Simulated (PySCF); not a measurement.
C2H2Cl (SMILES [CH-]=CCl), charge -1, singlet, at the geometry of the source list. Base run: LC-WPBE/cc-pVDZ, TDA run with PySCF.

The PySCF input:
```python
from pyscf import gto, scf, dft, tdscf

mol = gto.M(
    atom='''
C    -0.306533   -0.145510    0.000000
C     0.996690    0.126981    0.000000
Cl   -0.938088   -1.756506    0.000000
H    -1.077631    0.615437    0.000000
H     1.325563    1.159599    0.000000
''',
    basis='cc-pvdz',
    charge=-1,
    spin=0,
    verbose=4,
)

mf = dft.RKS(mol)
mf.xc = 'lc_wpbe'
mf.kernel()
td = mf.TDA()
td.nstates = 5
td.kernel()
td.analyze()
```

Each row names what was changed in the base input (with any setting that the change needs).

```json
[
 {"change": "base", "first excitation (eV)": "4.03", "oscillator strength of the first": "0.012", "second (eV)": "5.88", "core-seconds (rough)": "20"},
 {"change": "states = triplets", "first excitation (eV)": "2.81", "oscillator strength of the first": "-", "second (eV)": "4.40", "core-seconds (rough)": "20"},
 {"change": "functional = hf", "first excitation (eV)": "4.27", "oscillator strength of the first": "0.014", "second (eV)": "6.30", "core-seconds (rough)": "3"},
 {"change": "nstates = 10", "first excitation (eV)": "4.03", "oscillator strength of the first": "0.012", "second (eV)": "5.88", "core-seconds (rough)": "20"},
 {"change": "nstates = 15", "first excitation (eV)": "4.03", "oscillator strength of the first": "0.012", "second (eV)": "5.88", "core-seconds (rough)": "30"},
 {"change": "response = full linear response", "first excitation (eV)": "3.92", "oscillator strength of the first": "0.008", "second (eV)": "5.83", "core-seconds (rough)": "40"},
 {"change": "conv_tol = 1e-3", "first excitation (eV)": "4.03", "oscillator strength of the first": "0.012", "second (eV)": "5.88", "core-seconds (rough)": "20"},
 {"change": "basis = 6-31+G*", "first excitation (eV)": "3.71", "oscillator strength of the first": "0.044", "second (eV)": "3.94", "core-seconds (rough)": "20"},
 {"change": "basis = 6-31G*", "first excitation (eV)": "4.09", "oscillator strength of the first": "0.015", "second (eV)": "5.68", "core-seconds (rough)": "20"},
 {"change": "functional = pbe0", "first excitation (eV)": "4.07", "oscillator strength of the first": "0.012", "second (eV)": "4.73", "core-seconds (rough)": "10"}
]
```

An iterative solver can miss low states, so a row lists the states that it found.
